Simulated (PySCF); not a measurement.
**Run times of cluster calculations**

Single jobs in PySCF with density fitting, those on clusters of several parts including the runs of the parts alone, on shared hosts, each launched as `OMP_NUM_THREADS=1 python cluster_run.py task.json out`; times are rough.

```json
{"system (of a reaction: its main species)": "CH9B3N4", "parts or species": "1", "job": "core levels, SCAN, 5 core holes", "basis functions": "188", "threads × CPU": "1 × AMD EPYC 7R43 64-Core", "wall time": "51 s", "peak memory (GiB)": "0.76"}
{"system (of a reaction: its main species)": "GeH3F and dinitrogen", "parts or species": "2", "job": "vibrations by differences of gradients, PBE0-D3(BJ)/def2-SVPD", "basis functions": "125", "threads × CPU": "1 × AMD EPYC 7R43 64-Core", "wall time": "6.5 min", "peak memory (GiB)": "0.67"}
{"system (of a reaction: its main species)": "fluoromethane and chloride", "parts or species": "2", "job": "interaction energy with counterpoise and decomposition, wB97M-D3(BJ)/def2-TZVPD, grids of densities and orbitals", "basis functions": "150", "threads × CPU": "1 × AMD EPYC 7R43 64-Core", "wall time": "15 s", "peak memory (GiB)": "0.71"}
{"system (of a reaction: its main species)": "hydrogen bromide and hydrogen cyanide", "parts or species": "2", "job": "spin-spin couplings, B3LYP/pcJ-1, pcSseg-1 on Br", "basis functions": "115", "threads × CPU": "1 × AMD EPYC 7R43 64-Core", "wall time": "6.9 s", "peak memory (GiB)": "0.55"}
{"system (of a reaction: its main species)": "chloride and acetonitrile", "parts or species": "2", "job": "NMR shieldings, PBE0/aug-pcSseg-2, charges and field gradients", "basis functions": "284", "threads × CPU": "1 × AMD EPYC 7R43 64-Core", "wall time": "45 s", "peak memory (GiB)": "0.97"}
```

| system (of a reaction: its main species) | parts or species | job | basis functions | threads × CPU |
| --- | --- | --- | --- | --- |
| bromotrifluoromethane and chloride | 2 | vibrations by differences of gradients, PBE0-D3(BJ)/def2-SVPD | 157 | 1 × AMD EPYC 7R43 64-Core |
| CH6O4Ti | 1 | excited states, CAM-B3LYP/def2-SVPD, 6 singlets, 2 triplets, polarisability, ionisation by delta-SCF | 194 | 1 × AMD EPYC 7R43 64-Core |
| bromine and formaldehyde | 2 | interaction energy with counterpoise and decomposition, wB97M-D3(BJ)/def2-TZVPD | 209 | 1 × AMD EPYC 7R43 64-Core |

Q: Estimate wall time and peak memory of the jobs in the second table.

A: bromotrifluoromethane and chloride, vibrations by differences of gradients: 8 min, 0.67 GiB; CH6O4Ti, excited states: 2.9 min, 1 GiB; bromine and formaldehyde, interaction energy with counterpoise and decomposition: 37 s, 0.9 GiB.
